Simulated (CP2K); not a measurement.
# Si2H6O (disiloxane) at PBE/DZVP-MOLOPT-SR-GTH (core potential)

What is the vertical singlet–triplet gap of Si2H6O (disiloxane) at PBE/DZVP-MOLOPT-SR-GTH (core potential)? 

Program for the calculation: CP2K 2026.2.

2 further runs of the same task are left out: 1 that didn't finish, 1 set aside as unsound or not needed.

### Step 1. The structure to begin with

Si2H6O has 9 atoms, charge 0, and is taken as a singlet. SMILES: `[SiH3]O[SiH3]`. Geometry: relaxed at PBE0-D4/def2-TZVP.

Bond lengths: Si1–O2 1.634 Å, O2–Si3 1.634 Å, Si1–H4 1.487 Å, Si1–H5 1.483 Å, Si1–H6 1.487 Å, Si3–H7 1.483 Å, Si3–H8 1.486 Å, Si3–H9 1.487 Å. Some angles: Si1–O2–Si3 147.2°, O2–Si1–H4 110.2°, O2–Si1–H5 108.3°, O2–Si1–H6 110.2°, O2–Si3–H7 108.3°, O2–Si3–H8 110.2°, O2–Si3–H9 110.2°, H4–Si1–H5 109.6°, H4–Si1–H6 109.0°, H5–Si1–H6 109.6°.

### Step 2. A single-point energy at PBE/DZVP-MOLOPT-SR-GTH (core potential)

The input, qs.inp:

```
&GLOBAL
  PROJECT qs
  RUN_TYPE ENERGY
  PRINT_LEVEL MEDIUM
&END
&FORCE_EVAL
  METHOD QS
  &DFT
    BASIS_SET_FILE_NAME BASIS_MOLOPT
    POTENTIAL_FILE_NAME GTH_POTENTIALS
    # Quickstep
    &QS
      METHOD GPW
      EPS_DEFAULT 1.0E-10
    &END
    # real-space grids
    &MGRID
      CUTOFF 400
      REL_CUTOFF 50
      NGRIDS 4
    &END
    # cluster boundary conditions
    &POISSON
      PERIODIC NONE
      POISSON_SOLVER MULTIPOLE
    &END
    # SCF settings
    &SCF
      SCF_GUESS ATOMIC
      EPS_SCF 1.0E-06
      MAX_SCF 100
      ADDED_MOS 5
      &DIAGONALIZATION
        ALGORITHM STANDARD
      &END
      &MIXING
        METHOD DIRECT_P_MIXING
        ALPHA 0.4
      &END
    &END
    # functional
    &XC
      &XC_FUNCTIONAL PBE
      &END
    &END
    &PRINT
      &MOMENTS
        PERIODIC F
        REFERENCE COM
        MAX_MOMENT 1
      &END
      &MO ON
        ENERGIES T
        OCCUPATION_NUMBERS T
        NDIGITS 6
        &EACH
          QS_SCF 0
        &END
        ADD_LAST NUMERIC
      &END
      &HIRSHFELD OFF
      &END
    &END
  &END
  # structure
  &SUBSYS
    # vacuum box
    &CELL
      ABC 11 11.2 11.2
      PERIODIC NONE
    &END
    &COORD
      UNIT bohr
      Si    -1.3422536     1.9892391    -1.7376410
      O      0.8041730     0.1719462    -0.4637010
      Si     1.4656149    -1.9630664     1.6662660
      H     -3.3774508     0.4281741    -2.8830796
      H     -0.1145930     3.5383610    -3.7231762
      H     -2.4683036     3.6712843     0.2103832
      H      4.2032611    -2.5381478     1.5117998
      H     -0.0175934    -4.3002608     1.1882220
      H      0.8471453    -0.9975297     4.2309267
    &END
    &TOPOLOGY
      &CENTER_COORDINATES
      &END
    &END
    &KIND Si
      BASIS_SET DZVP-MOLOPT-SR-GTH-q4
      POTENTIAL GTH-PBE-q4
    &END
    &KIND O
      BASIS_SET DZVP-MOLOPT-SR-GTH-q6
      POTENTIAL GTH-PBE-q6
    &END
    &KIND H
      BASIS_SET DZVP-MOLOPT-SR-GTH-q1
      POTENTIAL GTH-PBE-q1
    &END
  &END
&END
```

On the command line:

```console
$ OMP_NUM_THREADS=1 cp2k.psmp qs.inp > qs.out
```

The program printed:

```text
CP2K| version string:                                       CP2K version 2026.2
[...]
 GLOBAL| Method name                                                        CP2K
[...]
 GLOBAL| Run type                                                         ENERGY
[...]
 DFT| Spin restricted Kohn-Sham (RKS) calculation                            RKS
 DFT| Multiplicity                                                             1
[...]
 DFT| Charge                                                                   0
[...]
 FUNCTIONAL| PBE:
 QS| Method:                                                                 GPW
[...]
 QS| Density cutoff [a.u.]:                                                200.0
[...]
 QS| Relative density cutoff [a.u.]:                                        25.0
[...]
                             - Atoms:                                          9
[...]
                             - Spherical basis functions:                     69
[...]
 Number of electrons:                                                         20
[...]
     1 P_Mix/Diag. 0.40E+00    1.7     1.20284962       -26.5864411832 -2.66E+01
[...]
    12 DIIS/Diag.  0.23E-06    1.9     0.00000045       -27.4561042548 -3.72E-11
  *** SCF run converged in    12 steps ***
[...]
  Overlap energy of the core charge distribution:               0.00000006780054
  Self energy of the core charge distribution:                -70.50503568849727
  Core Hamiltonian energy:                                     19.45983362140062
  Hartree energy:                                              31.68278554319283
  Exchange-correlation energy:                                 -8.09368779869800
  Total energy:                                               -27.45610425480128
[...]
                     Mulliken Population Analysis
 #  Atom  Element  Kind  Atomic population                           Net charge
       1     Si       1          3.918154                              0.081846
       2     O        2          6.488340                             -0.488340
       3     Si       1          3.917874                              0.082126
       4     H        3          0.946547                              0.053453
       5     H        3          0.944655                              0.055345
       6     H        3          0.946669                              0.053331
       7     H        3          0.944592                              0.055408
       8     H        3          0.946568                              0.053432
       9     H        3          0.946602                              0.053398
 # Total charge                             20.000000                  0.000000
[...]
  Dipole moment [Debye]
    X= -0.3406752E+00 Y= -0.7469694E-01 Z=  0.2011654E+00  Total=      0.4026248
 ENERGY| Total FORCE_EVAL ( QS ) energy [hartree]            -27.456104254801279
[...]
```

Wall time 24 s (1 thread of Arm Neoverse V1, shared host); peak memory 0.98 GiB.

### Step 3. The triplet, same level

The input, molecule.xyz:

```xyz
9

Si    -0.710290     1.052660    -0.919520
O      0.425550     0.090990    -0.245380
Si     0.775570    -1.038810     0.881750
H     -1.787270     0.226580    -1.525660
H     -0.060640     1.872420    -1.970220
H     -1.306170     1.942760     0.111330
H      2.224270    -1.343130     0.800010
H     -0.009310    -2.275600     0.628780
H      0.448290    -0.527870     2.238910
```

The input, qs.inp:

```
&GLOBAL
    PROJECT_NAME qs
    RUN_TYPE ENERGY
    PRINT_LEVEL MEDIUM
&END GLOBAL

&FORCE_EVAL
    METHOD Quickstep
    &DFT
        BASIS_SET_FILE_NAME BASIS_MOLOPT
        POTENTIAL_FILE_NAME GTH_POTENTIALS
        CHARGE 0
        MULTIPLICITY 3
        UNRESTRICTED_KOHN_SHAM T
        &QS
            METHOD GPW
            EPS_DEFAULT 1.0E-10
        &END QS
        ! real-space grids
        &MGRID
            CUTOFF 400
            REL_CUTOFF 50
            NGRIDS 4
        &END MGRID
        ! isolated system
        &POISSON
            PERIODIC NONE
            POISSON_SOLVER MULTIPOLE
        &END POISSON
        ! self-consistent field
        &SCF
            SCF_GUESS ATOMIC
            EPS_SCF 1.0E-06
            MAX_SCF 40
            &OT ON
                MINIMIZER CG
                PRECONDITIONER FULL_SINGLE_INVERSE
            &END OT
            &OUTER_SCF
                EPS_SCF 1.0E-06
                MAX_SCF 10
            &END OUTER_SCF
        &END SCF
        &XC
            &XC_FUNCTIONAL PBE
            &END XC_FUNCTIONAL
        &END XC
        ! extra output
        &PRINT
            &MOMENTS
                PERIODIC F
                REFERENCE COM
                MAX_MOMENT 1
            &END MOMENTS
            &MO_CUBES
                NLUMO 3
                NHOMO -1
                WRITE_CUBE F
            &END MO_CUBES
            &HIRSHFELD OFF
            &END HIRSHFELD
        &END PRINT
    &END DFT
    &SUBSYS
        &CELL
            ABC [angstrom] 11 11.2 11.2
            PERIODIC NONE
        &END CELL
        &TOPOLOGY
            COORD_FILE_NAME molecule.xyz
            COORD_FILE_FORMAT XYZ
            &CENTER_COORDINATES
            &END CENTER_COORDINATES
        &END TOPOLOGY
        &KIND Si
            BASIS_SET DZVP-MOLOPT-SR-GTH-q4
            POTENTIAL GTH-PBE-q4
        &END KIND
        &KIND O
            BASIS_SET DZVP-MOLOPT-SR-GTH-q6
            POTENTIAL GTH-PBE-q6
        &END KIND
        &KIND H
            BASIS_SET DZVP-MOLOPT-SR-GTH-q1
            POTENTIAL GTH-PBE-q1
        &END KIND
    &END SUBSYS
&END FORCE_EVAL
```

On the command line:

```console
$ OMP_NUM_THREADS=1 cp2k.psmp qs.inp > qs.out
```

The program printed, shortened:

```text
CP2K| version string:                                       CP2K version 2026.2
[...]
 GLOBAL| Method name                                                        CP2K
[...]
 GLOBAL| Run type                                                         ENERGY
[...]
 DFT| Spin unrestricted (spin-polarized) Kohn-Sham calculation               UKS
 DFT| Multiplicity                                                             3
[...]
 DFT| Charge                                                                   0
[...]
 FUNCTIONAL| PBE:
 QS| Method:                                                                 GPW
[...]
 QS| Density cutoff [a.u.]:                                                200.0
[...]
 QS| Relative density cutoff [a.u.]:                                        25.0
[...]
                             - Atoms:                                          9
[...]
                             - Spherical basis functions:                     69
[...]
 Number of electrons:                                                         11
[...]
     1 OT CG       0.80E-01    3.0     0.10215572       -25.7023239325 -2.57E+01
[...]
    18 OT CG       0.19E+00    3.2     0.00000081       -27.2298396829 -1.44E-10
  *** SCF run converged in    18 steps ***
[...]
  Overlap energy of the core charge distribution:               0.00000006780054
  Self energy of the core charge distribution:                -70.50503568849727
  Core Hamiltonian energy:                                     19.41722555473093
  Hartree energy:                                              31.84223550694335
  Exchange-correlation energy:                                 -7.98426512385499
  Total energy:                                               -27.22983968287744
[...]
                     Mulliken Population Analysis
 #  Atom  Element  Kind  Atomic population (alpha,beta) Net charge  Spin moment
       1     Si       1         2.357269     1.757711    -0.114980     0.599557
       2     O        2         3.242130     2.957538    -0.199668     0.284591
       3     Si       1         2.356371     1.757598    -0.113968     0.598773
       4     H        3         0.530400     0.391848     0.077752     0.138552
[...]
  Dipole moment [Debye]
    X= -0.6634405E+00 Y= -0.2173530E+00 Z=  0.3152403E+00  Total=      0.7660105
[...]
 HOMO - LUMO gap [eV] :    0.040384
 ENERGY| Total FORCE_EVAL ( QS ) energy [hartree]            -27.229839682877437
[...]
```

It took 4.9 min on 1 thread of Arm Neoverse V1, shared host; peak memory 1.2 GiB.

### Step 4. Outcome

At PBE/DZVP-MOLOPT-SR-GTH (core potential):

```
                                        quantity         value
                           singlet: total energy  -27.45610 Eh
                          singlet: dipole moment        0.40 D
                            singlet: HOMO energy      -7.27 eV
                            singlet: LUMO energy      -0.95 eV
                          singlet: HOMO–LUMO gap       6.32 eV
                           triplet: total energy  -27.22984 Eh
                          triplet: dipole moment        0.77 D
     triplet: HOMO energy (highest over α and β)      -1.69 eV
                                   triplet: ⟨S²⟩         2.003
vertical energy of the triplet above the singlet      6.157 eV
```

In words: At this shape the triplet lies 6.16 eV (142 kcal/mol) above the singlet.
